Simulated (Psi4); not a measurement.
C2H3O2, charge -1, singlet, at the geometry of the source list (a gas-phase anion, which may not be bound at this level). Base run: Psi4 with MP2/pcseg-1.

Input for Psi4:
```
memory 2 GB

molecule mol {
-1 1
  C    -1.055288   -0.067338    0.000000
  O    -0.835098   -1.261681    0.000000
  O    -0.124079    0.903369    0.000000
  H    -2.052439    0.391126    0.000000
  C     1.232820    0.413815    0.000000
  H     1.417042   -0.189644    0.889397
  H     1.417042   -0.189644   -0.889397
}

set basis pcseg-1
set reference rhf

energy('mp2')
print_variables()
```

Problem. The base was run again with changes. Order these runs by total energy, lowest first: method = scs-mp2 | method = qcisd(t) | method = omp2 | method = mp4 | method = cepa(1).

Solution. method = mp4 (ΔE vs base (kcal/mol) -27.16), method = qcisd(t) (ΔE vs base (kcal/mol) -24.96), method = cepa(1) (ΔE vs base (kcal/mol) -15.12), method = omp2 (ΔE vs base (kcal/mol) -8.75), method = scs-mp2 (ΔE vs base (kcal/mol) 11.83)

A gas-phase anion may not be bound at this level; its values then depend on the basis.
